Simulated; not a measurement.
in.yaml

```yaml
crystal:
  periodic: [false, false, false]
  atoms:
    - {symbol: N, position_ang: [-0.104201, 0.000000, 1.521268]}
    - {symbol: Ga, position_ang: [0.011438, 0.000000, -0.361116]}
    - {symbol: H, position_ang: [0.328389, -0.826162, 1.919816]}
    - {symbol: H, position_ang: [0.328389, 0.826162, 1.919816]}
basis:
  gaussian: {orbitals: cc-pVTZ}
total_charge: 1
magnetization: {spin_polarized: false, initial_magnetization: 1}
correlation: {method: ccsdt_q, electrons: outside_noble_gas}
```

```sh
$ dft run in.yaml --threads 2 --pin off --events-out ev --progress --plain --max-ram 24576MiB --backend cuda --devices 0, --max-vram 18GiB
```

The program prints:

```
1268 factors; integrals over basis functions are off by at most 1.5e-7 eV
mean field evaluation 1: about -53831.5257 eV, gradient 6.6e1 eV
mean field evaluation 2: about -53831.5283 eV, gradient 6.6e1 eV
mean field evaluation 4: about -53841.2059 eV, gradient 1.2e1 eV
mean field evaluation 8: about -53841.7141 eV, gradient 3.3e-1 eV
mean field evaluation 16: about -53841.7208 eV, gradient 1.1e-5 eV
mean field evaluation 32: about -53841.6073 eV, gradient 2.5e0 eV
mean field evaluation 64: about -53839.9909 eV, gradient 5.8e0 eV
mean field evaluation 96: about -53836.0475 eV, gradient 4.3e0 eV
mean field evaluation 128: about -53836.7034 eV, gradient 1.5e-2 eV
mean field evaluation 160: about -53831.4558 eV, gradient 1.0e-3 eV
...
mean field -53841.72083111 eV, -1978.6467453143 hartree, gradient 2.4e-6 eV, S^2 0.750000; 5 other end points of the search recorded, 0 dependent functions left out
...
determinant -53841.72083111 eV, -1978.6467453143 hartree, with singles and doubles -53849.09301615 eV, -1978.9176681173 hartree
determinant -53841.64739160 eV, -1978.6440464620 hartree, with singles and doubles -53849.08208490 eV, -1978.9172664014 hartree
determinant -53841.62608762 eV, -1978.6432635553 hartree, with singles and doubles -53849.13777421 eV, -1978.9193129458 hartree
determinant -53841.72083111 eV, -1978.6467453143 hartree, with singles and doubles -53849.02848471 eV, -1978.9152966307 hartree
determinant -53841.64739160 eV, -1978.6440464620 hartree, with singles and doubles -53849.05124980 eV, -1978.9161332324 hartree
determinant -53841.62608762 eV, -1978.6432635553 hartree, with singles and doubles -53849.05094578 eV, -1978.9161220598 hartree
...
15 core orbitals not correlated: weight in the atoms' cores, before any rotation towards them, 0.962 or more for the frozen orbitals, at most 0.040 for the correlated occupied ones
reference -53841.72083111 eV, -1978.6467453143 hartree; 5, 4 occupied and 81, 82 virtual orbitals, 1268 factors
second order -6.90640535 eV of doubles, -0.06811265 eV of singles
...
cycle  14  -7.63483660 eV  change    1.2e-4 eV  update   4.7e-5
cycle  15  -7.63481249 eV  change    2.4e-5 eV  update   2.9e-5
cycle  16  -7.63485137 eV  change   -3.9e-5 eV  update   1.7e-5
cycle  17  -7.63485603 eV  change   -4.7e-6 eV  update   9.1e-6
cycle  18  -7.63485815 eV  change   -2.1e-6 eV  update   5.0e-6
cycle  19  -7.63486312 eV  change   -5.0e-6 eV  update   2.5e-6
cycle  20  -7.63486331 eV  change   -1.9e-7 eV  update   1.5e-6
cycle  21  -7.63486404 eV  change   -7.3e-7 eV  update   8.3e-7
cycle  22  -7.63486486 eV  change   -8.1e-7 eV  update   4.0e-7
cycle  23  -7.63486548 eV  change   -6.2e-7 eV  update   2.6e-7
perturbative correction -0.02022885 eV, -0.0007433965 hartree
Total energy: -53849.37592545 eV, -1978.9280648422 hartree
```

The T1 diagnostic is 0.051.

Ran on 2 threads of AMD EPYC 7R13 with a shared H100 80 GB, shared host: 22 s wall, 1 GiB peak host memory.
